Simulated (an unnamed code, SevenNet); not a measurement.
## How the bulk modulus of TlInTe2 (I4/mcm, No. 140) moves with the method

No measured value is used here.

```
level (code)   value (GPa)  cell (Å³/atom)
-------------  -----------  --------------
SevenNet-l3i5         17.2           34.77
LDA (unnamed code)             …           30.23
PBE (unnamed code)          19.0           34.68
```

Question: Fill in the missing entries.

Answer: 
- LDA (unnamed code), value (GPa): 30.4

Density-functional levels without +SOC have no spin–orbit coupling. LDA, PBE: the bulk modulus is −V dP/dV from two relaxed cells at ±2 % in volume. LDA: LDA has no dispersion term either, though it tends to give short spacings of layers, chains or molecules. PBE: in this solid of InTe₄ chains with Tl between them, the relaxed cell lies over 5 % above the published volume, where the minimum can be shallow. PBE: the cell comes from a level without a dispersion term, which matters for the spacing of layers, chains or molecules. Each level is taken at its own relaxed cell. The unnamed code's density-functional and Hartree–Fock values are scalar-relativistic unless marked +SOC, with PAW data made under PBE.

Machine-learned potentials (SevenNet-l3i5) are trained on DFT data: a solid inside that data is no test of them.
